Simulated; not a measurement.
Job for the program: R-wB97M-V/def2-TZVPPD on CH3F (SMILES CF) with ghost functions, monomers drawn apart or pushed together. Files ending in .json are basis or fitting sets from the Basis Set Exchange.

Input:
```yaml
crystal:
  periodic: [false, false, false]
  atoms:
    - {symbol: C, position_ang: [0.62122775, -0.11427873, 3.96713595]}
    - {symbol: F, position_ang: [-0.48534547, -0.83878156, 3.51909905]}
    - {symbol: H, position_ang: [1.10425586, 0.34818503, 3.10633440]}
    - {symbol: H, position_ang: [0.27448760, 0.64830682, 4.66424947]}
    - {symbol: H, position_ang: [1.30542624, -0.80217565, 4.46352178]}
basis:
  gaussian:
    orbitals: def2-TZVPPD.json
    ghost_atoms:
      - {symbol: C, position_ang: [-0.13296582, -0.10574667, 0.11218648]}
      - {symbol: C, position_ang: [0.35732020, 0.38157968, -0.86583565]}
      - {symbol: H, position_ang: [-0.55975168, -0.53367843, 0.98988141]}
      - {symbol: H, position_ang: [0.78737977, 0.81099856, -1.73748790]}
hamiltonian:
  xc: {name: wB97M-V}
scf: {lower_state_search: off}
```

Give the final energy of this run.

-139.7493 hartree.
